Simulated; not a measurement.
# Relaxing Zn2In

All numbers below come from an electronic-structure code, DFT PBE, scalar-relativistic, plane waves, PAW. Cutoff 420 eV, Γ-centred k mesh, Gaussian smearing, no spin polarisation in the final step.

The start puts Zn2In on the beta-cristobalite structure type (Fd-3m, No. 227), with In in place of Si, Zn in place of O, at a guessed volume.

```yaml
crystal:
  lattice:
    - [0.00000, 4.13210, 4.13210]
    - [4.13210, 0.00000, 4.13210]
    - [4.13210, 4.13210, 0.00000]
  atoms:
    - { symbol: Zn, position: [0.62500, 0.62500, 0.62500] }
    - { symbol: Zn, position: [0.12500, 0.62500, 0.62500] }
    - { symbol: Zn, position: [0.62500, 0.62500, 0.12500] }
    - { symbol: Zn, position: [0.62500, 0.12500, 0.62500] }
    - { symbol: In, position: [0.50000, 0.50000, 0.50000] }
    - { symbol: In, position: [0.75000, 0.75000, 0.75000] }
```

Steps on the 4×4×4 mesh (6 atoms). 12 of 16 steps are shown, and the free energy counts from the last. Trial steps that were taken back and renewals of the plane-wave basis can be among the rows.

```tsv
step	ΔF (meV/atom)	V (Å³/atom)	P (GPa)
1	7524.6	23.52	135.14
2	5084.7	27.13	86.27
4	2217.9	35.42	33.25
5	1484.8	40.26	16.33
6	1209.6	45.38	1.38
8	752.3	45.92	12.74
9	448.8	50.65	8.22
11	90.3	63.01	2.06
12	51.3	70.07	-0.14
13	15.6	70.07	0.82
15	0.6	76.22	0.06
16	0.0	76.22	0.05
```

A final relaxation ran on a 6×6×6 mesh. The relaxed crystal, Fd-3m (No. 227):

```cif
data_structure
_symmetry_space_group_name_H-M 'Fd-3m:1'
_symmetry_Int_Tables_number 227
_cell_length_a 12.2453
_cell_length_b 12.2453
_cell_length_c 12.2453
_cell_angle_alpha 90.000
_cell_angle_beta 90.000
_cell_angle_gamma 90.000
_cell_volume 1836.17
loop_
_atom_site_label
_atom_site_type_symbol
_atom_site_symmetry_multiplicity
_atom_site_Wyckoff_symbol
_atom_site_fract_x
_atom_site_fract_y
_atom_site_fract_z
_atom_site_occupancy
Zn1 Zn 16 c 0.12500 0.12500 0.12500 1
In1 In 8 a 0.50000 0.00000 0.50000 1
```

```json
{
 "Volume per atom": "76.51 Å³",
 "Density": "1.78 g/cm³",
 "Energy over the elements": "0.67 eV/atom",
 "Gap on the 6×6×6 mesh": "0 eV (a metal)"
}
```

Energies over the elements count from the elements' standard structures at the same level, with no empirical corrections.

The final run used a 6×6×6 mesh on its 6-atom cell and 0.10 eV smearing. The k mesh leaves about 4 meV/atom of noise in metals.

A structure relaxed within its symmetry needn't be a true minimum.

Cost: 3 runs of about 3.3 core-minutes in all, on Intel Xeon Platinum 8488C (Sapphire Rapids) (shared hosts).